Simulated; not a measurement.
# AlH5Si: reaction (1,1-elimination), part 3 of 4

How high is the barrier for the reaction (1,1-elimination)? Relax the two ends, then run a nudged elastic band between them. Meant to form: H3–Si2; to break: Al1–Si2, Al1–H3. The start is a guess near the saddle point, from which both ends are pulled out.

UKS PBE/def2-SVP. Earlier steps stand in the parts before.

**7. Images and barrier**

Images 0 and 6 are the ends. Energies count from image 0; the path length is the program's own measure over all atoms.

| image | path (Å) | energy (eV) | H3–Si2 (Å) | Al1–Si2 (Å) | Al1–H3 (Å) | band force (eV/Å) |
| --- | --- | --- | --- | --- | --- | --- |
| 0 | 0.000 | 0.0000 | 3.56 | 2.47 | 1.60 | - |
| 1 | 0.897 | 0.0002 | 3.56 | 2.47 | 1.60 | 0.018 |
| 2 | 1.793 | 0.1521 | 3.13 | 2.43 | 1.60 | 0.010 |
| 3 | 2.688 | 0.8164 | 2.50 | 2.39 | 1.60 | 0.017 |
| 4* | 3.582 | 1.6733 | 1.84 | 2.45 | 1.80 | 0.014 |
| 5 | 4.461 | 1.3254 | 1.56 | 3.00 | 2.08 | 0.004 |
| 6 | 5.339 | 1.1723 | 1.53 | 3.18 | 2.25 | - |

The star marks the climbing image.

image, energy (eV) and a bar:
```
        0      0.000 
        1      0.000 
        2      0.152 ###
        3      0.816 ###############
        4      1.673 ##############################
        5      1.325 ########################
        6      1.172 #####################
```

The top of the band by iteration:

| iteration | highest image above image 0 (eV) | largest band force (eV/Å) |
| --- | --- | --- |
| 1 | 3.9053 | 11.615 |
| 3 | 2.0645 | 2.672 |
| 5 | 1.9069 | 0.907 |
| 7 | 1.8565 | 0.266 |
| 9 | 1.7654 | 0.327 |
| 11 | 1.6983 | 0.185 |
| 13 | 1.6781 | 0.092 |
| 15 | 1.6750 | 0.114 |
| 17 | 1.6734 | 0.036 |
| 18 | 1.6733 | 0.018 |

The band as a trajectory file:

```xyz
7
image=0 dE=0.0000
Al   -1.404    0.170   -0.043
Si    1.043   -0.115    0.060
H    -2.042    1.557   -0.535
H    -2.383   -1.039    0.348
H     1.776    1.192    0.237
H     1.476   -1.042    1.169
H     1.534   -0.724   -1.235
7
image=1 dE=0.0002
Al   -1.404    0.152   -0.090
Si    1.041   -0.126    0.080
H    -2.024    1.308   -1.013
H    -2.401   -0.822    0.703
H     1.686    1.133    0.611
H     1.451   -1.261    0.985
H     1.653   -0.384   -1.277
7
image=2 dE=0.1521
Al   -1.402   -0.017   -0.026
Si    1.014   -0.207    0.205
H    -1.487    1.211   -1.046
H    -2.764   -0.684    0.480
H     1.384    1.211    0.585
H     1.824   -1.156    1.043
H     1.432   -0.359   -1.242
7
image=3 dE=0.8164
Al   -1.405   -0.247    0.166
Si    0.980   -0.182    0.234
H    -0.983    0.887   -0.884
H    -2.982   -0.364    0.174
H     1.190    1.298    0.483
H     1.943   -0.970    1.063
H     1.256   -0.422   -1.236
7
image=4 dE=1.6733
Al   -1.495   -0.594    0.495
Si    0.860   -0.050    0.103
H    -0.710    0.604   -0.598
H    -2.858   -0.026   -0.140
H     1.198    1.379    0.445
H     1.758   -0.892    1.001
H     1.248   -0.423   -1.306
7
image=5 dE=1.3254
Al   -1.801   -1.047    0.507
Si    0.906    0.123   -0.023
H    -0.595    0.464   -0.247
H    -2.710    0.163   -0.205
H     1.430    1.486    0.332
H     1.420   -0.838    1.012
H     1.350   -0.349   -1.376
7
image=6 dE=1.1723
Al   -1.885   -1.247   -0.094
Si    0.949    0.193    0.009
H    -0.537    0.550    0.070
H    -2.783    0.165    0.040
H     1.686    1.502    0.123
H     1.309   -0.702    1.158
H     1.262   -0.462   -1.304
```

**8. Frequencies at the highest image**

The geometry is the highest inner image of the first converged band.

Contents of input.yaml:

```yaml
crystal:
  periodic: [false, false, false]
  atoms:
    - { symbol: Al, position_ang: [-1.49524, -0.593724, 0.494528] }
    - { symbol: Si, position_ang: [0.859755, -0.049934, 0.102871] }
    - { symbol: H, position_ang: [-0.710127, 0.604367, -0.597926] }
    - { symbol: H, position_ang: [-2.857583, -0.025517, -0.139563] }
    - { symbol: H, position_ang: [1.197516, 1.379431, 0.445101] }
    - { symbol: H, position_ang: [1.757763, -0.891596, 1.000908] }
    - { symbol: H, position_ang: [1.247916, -0.423126, -1.30592] }
magnetization:
  spin_polarized: true
basis:
  gaussian: { orbitals: def2-SVP }
hamiltonian:
  xc: pbe
phonons: {}
```

Run with:

```console
$ dft run input.yaml --threads 2 --pin off --max-ram 3072MiB --backend cpu --events-out ev --progress --plain --runs-dir out
```

Output, cut to the lines that bear on the results:

```text
Warning: RAYON_NUM_THREADS=2 ignored (pool sized by the plan → 2); use --threads N
[...]
Functional definition: PBE
[...]
679 factors; their error is unknown
[...]
mean field -14540.49884281 eV, -534.3534765693 hartree, gradient 4.5e-5 eV, S^2 0.000000; 2 other end points of the search recorded, 0 dependent functions left out
[...]
reference -14540.49887924 eV, -534.3534779081 hartree; 16, 16 occupied and 45, 45 virtual orbitals, 679 factors
[...]
679 factors; their error is unknown
mean field -14540.49884450 eV, -534.3534766314 hartree, gradient 2.9e-6 eV, S^2 0.000000; 0 other end points of the search recorded, 0 dependent functions left out
[...]
reference -14540.49888094 eV, -534.3534779705 hartree; 16, 16 occupied and 45, 45 virtual orbitals, 679 factors
[...]
679 factors; their error is unknown
mean field -14540.49885110 eV, -534.3534768736 hartree, gradient 2.1e-6 eV, S^2 0.000000; 0 other end points of the search recorded, 0 dependent functions left out
[...]
```

**9. The output, continued: vibrations at the highest image of the band**

Output, continued, cut to the lines that bear on the results:

```text
reference -14540.49888753 eV, -534.3534782124 hartree; 16, 16 occupied and 45, 45 virtual orbitals, 679 factors
[...]
679 factors; their error is unknown
mean field -14540.49882396 eV, -534.3534758765 hartree, gradient 1.9e-6 eV, S^2 0.000000; 0 other end points of the search recorded, 0 dependent functions left out
[...]
reference -14540.49886039 eV, -534.3534772154 hartree; 16, 16 occupied and 45, 45 virtual orbitals, 679 factors
[...]
679 factors; their error is unknown
[...]
WARN: phonons: modes at or below zero, which the zero-point energy, F, S and C_V leave out: 1, the lowest at -414.05 cm⁻¹. A minimum has none, and a first-order saddle one
[...]
Atom 3 at    -2.857583    -0.025517    -0.139563 Å, force    -0.011902     0.005431    -0.006120 eV/Å
Atom 4 at     1.197516     1.379431     0.445101 Å, force    -0.001675     0.000018     0.000498 eV/Å
Atom 5 at     1.757763    -0.891596     1.000908 Å, force    -0.001558    -0.000749     0.000175 eV/Å
Atom 6 at     1.247916    -0.423126    -1.305920 Å, force    -0.000068     0.000682    -0.000484 eV/Å
Dipole moment:    -0.124737    -0.049623     0.044922 e Å
Vibrations: -414.05 87.85 340.76 399.29 565.13 766.76 775.42 850.59 964.69 986.92 1369.07 1841.72 2043.37 2133.76 2151.58 cm⁻¹, zero-point energy 0.947047 eV
```

It took 28 s on 2 threads of Arm Neoverse V1, shared host; peak memory 0.11 GiB.

Of 15 modes, 1 is imaginary by more than 30 cm⁻¹ (414i cm⁻¹).

**10. Another band, settings changed**

crystal.atoms is end A as relaxed above, and neb.final_atoms is end B, turned to lie on A. With 5 inner images the band has 7 in all. The start path is listed, through a guess of the saddle.

Contents of input.yaml:

```yaml
crystal:
  periodic: [false, false, false]
  atoms:
    - { symbol: Al, position_ang: [-1.404245, 0.170147, -0.04345] }
    - { symbol: Si, position_ang: [1.043476, -0.114938, 0.059798] }
    - { symbol: H, position_ang: [-2.041652, 1.556777, -0.535145] }
    - { symbol: H, position_ang: [-2.382841, -1.038769, 0.347606] }
    - { symbol: H, position_ang: [1.775779, 1.191861, 0.236928] }
    - { symbol: H, position_ang: [1.475668, -1.041671, 1.169333] }
    - { symbol: H, position_ang: [1.533814, -0.723507, -1.23507] }
magnetization:
  spin_polarized: true
basis:
  gaussian: { orbitals: def2-SVP }
hamiltonian:
  xc: pbe
neb:
  order_check: false
  images: 5
  f_tol: 0.03
  max_iterations: 60
  max_displacement: 0.02
  optimiser: lbfgs
  final_atoms:
    - { symbol: Al, position_ang: [-1.88468131, -1.24739589, -0.09395684] }
    - { symbol: Si, position_ang: [0.94889194, 0.19253614, 0.00867515] }
    - { symbol: H, position_ang: [-0.53698888, 0.55047797, 0.06952503] }
    - { symbol: H, position_ang: [-2.78336558, 0.16547837, 0.03979571] }
    - { symbol: H, position_ang: [1.68558931, 1.50234504, 0.12268301] }
    - { symbol: H, position_ang: [1.30872125, -0.70189672, 1.1575151] }
    - { symbol: H, position_ang: [1.26183227, -0.4616449, -1.30423716] }
  initial_path:
    images:
      - { positions_ang: [[-1.404245, 0.170147, -0.04345], [1.043476, -0.114938, 0.059798], [-2.041652, 1.556777, -0.535145], [-2.382841, -1.038769, 0.347606], [1.775779, 1.191861, 0.236928], [1.475668, -1.041671, 1.169333], [1.533814, -0.723507, -1.23507]] }
      - { positions_ang: [[-1.43184055, -0.25131067, -0.03071278], [1.00156548, -0.02356182, 0.04241055], [-1.63942681, 1.3062445, -0.35046523], [-2.51047885, -0.73910723, 0.22394906], [1.76974407, 1.25470514, 0.17920099], [1.39116473, -0.9009986, 1.18373929], [1.41927092, -0.64607132, -1.24812186]] }
      - { positions_ang: [[-1.4594361, -0.67276833, -0.01797556], [0.95965497, 0.06781436, 0.02502309], [-1.23720162, 1.055712, -0.16578547], [-2.63811669, -0.43944547, 0.10029211], [1.76370914, 1.31754928, 0.12147397], [1.30666146, -0.76032621, 1.19814557], [1.30472784, -0.56863564, -1.26117372]] }
      - { positions_ang: [[-1.48703164, -1.094226, -0.00523834], [0.91774445, 0.15919054, 0.00763564], [-0.83497643, 0.8051795, 0.0188943], [-2.76575454, -0.1397837, -0.02336483], [1.75767421, 1.38039342, 0.06374696], [1.2221582, -0.61965381, 1.21255186], [1.19018475, -0.49119996, -1.27422558]] }
      - { positions_ang: [[-1.61958153, -1.14528263, -0.03481117], [0.92812695, 0.17030574, 0.00798214], [-0.73564725, 0.72027899, 0.03577121], [-2.77162489, -0.03802968, -0.00231132], [1.73364591, 1.42104396, 0.08339231], [1.25101255, -0.64706811, 1.19420627], [1.21406726, -0.48134827, -1.28422944]] }
      - { positions_ang: [[-1.75213142, -1.19633926, -0.06438401], [0.93850945, 0.18142094, 0.00832865], [-0.63631806, 0.63537848, 0.05264812], [-2.77749523, 0.06372434, 0.0187422], [1.70961761, 1.4616945, 0.10303766], [1.2798669, -0.67448242, 1.17586069], [1.23794976, -0.47149658, -1.2942333]] }
      - { positions_ang: [[-1.88468131, -1.24739589, -0.09395684], [0.94889194, 0.19253614, 0.00867515], [-0.53698888, 0.55047797, 0.06952503], [-2.78336558, 0.16547837, 0.03979571], [1.68558931, 1.50234504, 0.12268301], [1.30872125, -0.70189672, 1.1575151], [1.26183227, -0.4616449, -1.30423716]] }
```

Run with:

```console
$ dft run input.yaml --threads 2 --pin off --max-ram 3072MiB --backend cpu --events-out ev --progress --plain --runs-dir out
```

Output:

```text
Warning: RAYON_NUM_THREADS=2 ignored (pool sized by the plan → 2); use --threads N
Engine: dft, aarch64-unknown-linux-gnu
Functional definition: PBE
  parameter kappa = 0.804
  parameter beta = 0.06672455060314922
  exchange = pbe_x(kappa = kappa, mu = beta*pi^2/3)
  correlation = pbe_c(beta = beta)
679 factors; their error is unknown
mean field evaluation 1: about -14540.8767 eV, gradient 1.2e1 eV
mean field evaluation 2: about -14541.6163 eV, gradient 8.1e0 eV
mean field evaluation 4: about -14542.2208 eV, gradient 1.8e-1 eV
mean field evaluation 8: about -14542.1721 eV, gradient 8.6e-2 eV
mean field evaluation 16: about -14542.1721 eV, gradient 4.1e-6 eV
mean field -14542.17214332 eV, -534.4149692289 hartree, gradient 4.1e-6 eV, S^2 0.000000; 0 other end points of the search recorded, 0 dependent functions left out
[... 4 lines left out ...]
mean field -14540.99980857 eV, -534.3718867213 hartree, gradient 4.2e-5 eV, S^2 0.000000; 1 other end points of the search recorded, 0 dependent functions left out
[... 2 lines left out ...]
NEB end point (image 0): max|allowed force component| = 2.300e-2 eV/Å (the criterion of neb.relax_end_points is 1.000e-2)
NEB end point (image 6): max|allowed force component| = 2.222e-2 eV/Å (the criterion of neb.relax_end_points is 1.000e-2)
[... 1 line left out ...]
mean field -14539.78501076 eV, -534.3272437252 hartree, gradient 2.8e-5 eV, S^2 0.000000; 0 other end points of the search recorded, 0 dependent functions left out
[... 4 lines left out ...]
mean field -14538.26680578 eV, -534.2714507213 hartree, gradient 1.6e-5 eV, S^2 0.000000; 1 other end points of the search recorded, 0 dependent functions left out
[... 3 lines left out ...]
mean field -14540.41266825 eV, -534.3503097126 hartree, gradient 1.3e-5 eV, S^2 0.000000; 1 other end points of the search recorded, 0 dependent functions left out
[... 4 lines left out ...]
mean field -14540.68655243 eV, -534.3603747704 hartree, gradient 9.7e-6 eV, S^2 0.000000; 1 other end points of the search recorded, 0 dependent functions left out
[... 4 lines left out ...]
mean field -14540.90541185 eV, -534.3684177059 hartree, gradient 5.3e-5 eV, S^2 0.000000; 1 other end points of the search recorded, 0 dependent functions left out
[... from here on, the SCF cycles and remarks between the steps are left out, and one step in 2 is shown ...]
NEB iter   1: max|band force component| = 1.161e1 eV/Å  barrier→ = 3.9053 eV  barrier← = 2.7330 eV  Δτ_max = 0.0200 Å  (222 SCF iters)
NEB iter   2: max|band force component| = 9.549e0 eV/Å  barrier→ = 3.4935 eV  barrier← = 2.3212 eV  Δτ_max = 0.0200 Å  (135 SCF iters)
NEB iter   4: max|band force component| = 6.184e0 eV/Å  barrier→ = 2.8745 eV  barrier← = 1.7022 eV  Δτ_max = 0.0200 Å  (148 SCF iters)
NEB iter   6: max|band force component| = 4.169e0 eV/Å  barrier→ = 2.5024 eV  barrier← = 1.3301 eV  Δτ_max = 0.0200 Å  (148 SCF iters)
NEB iter   8: max|band force component| = 2.846e0 eV/Å  barrier→ = 2.2610 eV  barrier← = 1.0887 eV  Δτ_max = 0.0200 Å  (144 SCF iters)
NEB iter  10: max|band force component| = 1.933e0 eV/Å  barrier→ = 2.0815 eV  barrier← = 0.9092 eV  Δτ_max = 0.0200 Å  (146 SCF iters)
NEB iter  12: max|band force component| = 1.245e0 eV/Å  barrier→ = 1.9258 eV  barrier← = 0.7534 eV  Δτ_max = 0.0200 Å  (140 SCF iters)
NEB iter  14: max|band force component| = 7.272e-1 eV/Å  barrier→ = 1.9068 eV  barrier← = 0.7344 eV  Δτ_max = 0.0200 Å  (143 SCF iters)
NEB iter  16: max|band force component| = 5.725e-1 eV/Å  barrier→ = 1.9287 eV  barrier← = 0.7564 eV  Δτ_max = 0.0200 Å  (143 SCF iters)
NEB iter  18: max|band force component| = 5.368e-1 eV/Å  barrier→ = 1.9403 eV  barrier← = 0.7679 eV  Δτ_max = 0.0200 Å  (143 SCF iters)
NEB iter  20: max|band force component| = 4.909e-1 eV/Å  barrier→ = 1.9384 eV  barrier← = 0.7661 eV  CI = image 3  Δτ_max = 0.0089 Å  (143 SCF iters)
NEB iter  22: max|band force component| = 3.661e-1 eV/Å  barrier→ = 1.9235 eV  barrier← = 0.7512 eV  CI = image 3  Δτ_max = 0.0200 Å  (144 SCF iters)
NEB iter  24: max|band force component| = 2.973e-1 eV/Å  barrier→ = 1.8982 eV  barrier← = 0.7259 eV  CI = image 3  Δτ_max = 0.0200 Å  (144 SCF iters)
NEB iter  26: max|band force component| = 2.101e-1 eV/Å  barrier→ = 1.8777 eV  barrier← = 0.7054 eV  CI = image 3  Δτ_max = 0.0200 Å  (141 SCF iters)
NEB iter  28: max|band force component| = 1.866e-1 eV/Å  barrier→ = 1.8610 eV  barrier← = 0.6886 eV  CI = image 3  Δτ_max = 0.0027 Å  (142 SCF iters)
NEB iter  30: max|band force component| = 3.758e-1 eV/Å  barrier→ = 1.8526 eV  barrier← = 0.6803 eV  CI = image 3  Δτ_max = 0.0054 Å  (144 SCF iters)
NEB iter  32: max|band force component| = 2.193e-1 eV/Å  barrier→ = 1.8488 eV  barrier← = 0.6765 eV  CI = image 3  Δτ_max = 0.0031 Å  (129 SCF iters)
NEB iter  34: max|band force component| = 3.521e-1 eV/Å  barrier→ = 1.8423 eV  barrier← = 0.6700 eV  CI = image 3  Δτ_max = 0.0050 Å  (131 SCF iters)
NEB iter  36: max|band force component| = 2.269e-1 eV/Å  barrier→ = 1.8382 eV  barrier← = 0.6659 eV  CI = image 3  Δτ_max = 0.0032 Å  (128 SCF iters)
NEB iter  38: max|band force component| = 3.610e-1 eV/Å  barrier→ = 1.8313 eV  barrier← = 0.6589 eV  CI = image 3  Δτ_max = 0.0052 Å  (133 SCF iters)
NEB iter  40: max|band force component| = 2.478e-1 eV/Å  barrier→ = 1.8266 eV  barrier← = 0.6542 eV  CI = image 3  Δτ_max = 0.0035 Å  (125 SCF iters)
NEB iter  42: max|band force component| = 3.812e-1 eV/Å  barrier→ = 1.8188 eV  barrier← = 0.6465 eV  CI = image 3  Δτ_max = 0.0055 Å  (130 SCF iters)
NEB iter  44: max|band force component| = 2.736e-1 eV/Å  barrier→ = 1.8134 eV  barrier← = 0.6410 eV  CI = image 3  Δτ_max = 0.0039 Å  (125 SCF iters)
NEB iter  46: max|band force component| = 4.018e-1 eV/Å  barrier→ = 1.8048 eV  barrier← = 0.6325 eV  CI = image 3  Δτ_max = 0.0057 Å  (136 SCF iters)
NEB iter  48: max|band force component| = 2.991e-1 eV/Å  barrier→ = 1.7987 eV  barrier← = 0.6263 eV  CI = image 3  Δτ_max = 0.0043 Å  (127 SCF iters)
NEB iter  50: max|band force component| = 4.168e-1 eV/Å  barrier→ = 1.7896 eV  barrier← = 0.6172 eV  CI = image 3  Δτ_max = 0.0060 Å  (134 SCF iters)
NEB iter  52: max|band force component| = 3.212e-1 eV/Å  barrier→ = 1.7829 eV  barrier← = 0.6106 eV  CI = image 3  Δτ_max = 0.0046 Å  (126 SCF iters)
NEB iter  54: max|band force component| = 4.226e-1 eV/Å  barrier→ = 1.7737 eV  barrier← = 0.6014 eV  CI = image 3  Δτ_max = 0.0060 Å  (135 SCF iters)
NEB iter  56: max|band force component| = 3.375e-1 eV/Å  barrier→ = 1.7669 eV  barrier← = 0.5946 eV  CI = image 3  Δτ_max = 0.0048 Å  (127 SCF iters)
NEB iter  58: max|band force component| = 4.180e-1 eV/Å  barrier→ = 1.7582 eV  barrier← = 0.5858 eV  CI = image 3  Δτ_max = 0.0060 Å  (136 SCF iters)
NEB iter  60: max|band force component| = 3.464e-1 eV/Å  barrier→ = 1.7515 eV  barrier← = 0.5791 eV  CI = image 3  Δτ_max = 0.0050 Å  (127 SCF iters)
[...]
this run last wrote the band of iteration 60 to <dir>
Error: NEB band did not converge after 60 iterations: max|band force component| = 3.46e-1 eV/Å (threshold 3.0e-2); raise `neb.max_iterations` in a new run, which can start from the last band evaluated (`neb.initial_path`, with `crystal.atoms` and `neb.final_atoms` set to its first and last images), add images, or start from endpoints closer to local minima. Where this run's directory can be resumed (`checkpoint.write`), a resume goes on for up to `neb.max_iterations` more; to start a new run from the last band, take its images' positions from the `neb_iteration` event of iteration 60 (`data.images[].positions_ang`), in the event stream of the run that computed that iteration (not this run's, if it was resumed behind it). With `checkpoint.write`, `steps/00-neb/state/checkpoint.json` in the run directory holds the last saved band, under `neb.evaluated.images[].positions_ang` (a band under a hybrid functional on support functions is neither saved nor resumed: `neb.initial_path` says where its path is): check the last entry of `neb.iterations` there, which is earlier than 60 if that iteration was not saved or its write failed. If the band's step has no `state` directory and holds `state.next`, a write was cut short, and the file is under `state.next` instead (behind a loss of power it can be under `state.prev`)
this run wrote the band of iteration 60 to <dir> as well, whether or not its events were kept: a new run's `neb.initial_path` can list its `images[].positions_ang`
a run's events are kept only if it was started with --events-out <file>, and are in that file
```

Run time: 5.2 min. Hardware: 2 threads of Arm Neoverse V1, shared host; peak memory 0.13 GiB.

**11. The band, image by image**

The run ended unconverged after 60 band iterations. The table shows its last band, which is no minimum-energy path. Images 0 and 6 are the ends. Energies count from image 0; the path length is the program's own measure over all atoms.

| image | path (Å) | energy (eV) | H3–Si2 (Å) | Al1–Si2 (Å) | Al1–H3 (Å) | band force (eV/Å) |
| --- | --- | --- | --- | --- | --- | --- |
| 0 | 0.000 | 0.0000 | 3.56 | 2.47 | 1.60 | - |
| 1 | 0.807 | 0.1636 | 3.18 | 2.45 | 1.59 | 0.086 |
| 2 | 1.627 | 0.8886 | 2.58 | 2.40 | 1.60 | 0.181 |
| 3* | 2.452 | 1.7515 | 1.94 | 2.43 | 1.79 | 0.123 |
| 4 | 2.855 | 1.5422 | 1.68 | 2.59 | 1.98 | 0.123 |
| 5 | 3.257 | 1.2626 | 1.56 | 2.84 | 2.12 | 0.346 |
| 6 | 3.651 | 1.1723 | 1.53 | 3.18 | 2.25 | - |

The star marks the climbing image.

image, energy (eV) and a bar:
```
        0      0.000 
        1      0.164 ###
        2      0.889 ###############
        3      1.751 ##############################
        4      1.542 ##########################
        5      1.263 ######################
        6      1.172 ####################
```

**12. Dynamics from the top**

It starts at the highest inner image of the first converged band: 200 steps of 0.5 fs at constant energy, with velocities drawn for 300 K.

Contents of input.yaml:

```yaml
crystal:
  periodic: [false, false, false]
  atoms:
    - { symbol: Al, position_ang: [-1.49524, -0.593724, 0.494528] }
    - { symbol: Si, position_ang: [0.859755, -0.049934, 0.102871] }
    - { symbol: H, position_ang: [-0.710127, 0.604367, -0.597926] }
    - { symbol: H, position_ang: [-2.857583, -0.025517, -0.139563] }
    - { symbol: H, position_ang: [1.197516, 1.379431, 0.445101] }
    - { symbol: H, position_ang: [1.757763, -0.891596, 1.000908] }
    - { symbol: H, position_ang: [1.247916, -0.423126, -1.30592] }
magnetization:
  spin_polarized: true
basis:
  gaussian: { orbitals: def2-SVP }
hamiltonian:
  xc: pbe
md:
  timestep: 0.5
  n_steps: 200
  ensemble: nve
  temperature: 300.0
  initial_velocities: maxwell_boltzmann
  seed: 3407
```

Run with:

```console
$ dft run input.yaml --threads 2 --pin off --max-ram 3072MiB --backend cpu --events-out ev --progress --plain --runs-dir out
```

Output, cut to the lines that bear on the results:

```text
Warning: RAYON_NUM_THREADS=2 ignored (pool sized by the plan → 2); use --threads N
[...]
Functional definition: PBE
[...]
679 factors; their error is unknown
[...]
mean field -14540.49884281 eV, -534.3534765693 hartree, gradient 4.5e-5 eV, S^2 0.000000; 2 other end points of the search recorded, 0 dependent functions left out
[...]
reference -14540.49887924 eV, -534.3534779081 hartree; 16, 16 occupied and 45, 45 virtual orbitals, 679 factors
[...]
md step    96: t =    48.00 fs  T =  1893.4 K  F+E_penalty+E_count = -14541.52864846 eV  E_kin = 1.223713 eV  conserved = -14540.30493543 eV  (27 SCF iters)
md step    97: t =    48.50 fs  T =  1832.9 K  F+E_penalty+E_count = -14541.48951138 eV  E_kin = 1.184616 eV  conserved = -14540.30489561 eV  (26 SCF iters)
md step    98: t =    49.00 fs  T =  1775.5 K  F+E_penalty+E_count = -14541.45237376 eV  E_kin = 1.147509 eV  conserved = -14540.30486463 eV  (27 SCF iters)
```

**13. The output, continued: dynamics from the highest image of the converged band**

The log, continued, cut to the lines that bear on the results:

```text
md step    99: t =    49.50 fs  T =  1721.9 K  F+E_penalty+E_count = -14541.41772927 eV  E_kin = 1.112886 eV  conserved = -14540.30484310 eV  (27 SCF iters)
[...]
md step   124: t =    62.00 fs  T =  1139.4 K  F+E_penalty+E_count = -14541.04078891 eV  E_kin = 0.736384 eV  conserved = -14540.30440470 eV  (27 SCF iters)
[...]
Atom 3 at    -2.073328    -0.508612     1.885343 Å, force    -0.447498    -0.166919     0.806659 eV/Å
Atom 4 at     1.720806     0.155437     1.374791 Å, force     0.052828    -0.036679    -0.336302 eV/Å
Atom 5 at     0.481314    -1.535084     0.474488 Å, force    -0.633118     0.225850     0.134321 eV/Å
Atom 6 at     1.881503    -0.745971    -0.870318 Å, force     0.013544     0.349552    -0.324532 eV/Å
Dipole moment:    -0.401691    -0.113544     0.052418 e Å
```

It took 3.7 min on 2 threads of Arm Neoverse V1, shared host; peak memory 0.12 GiB.

(Continued in part 4 of 4.)
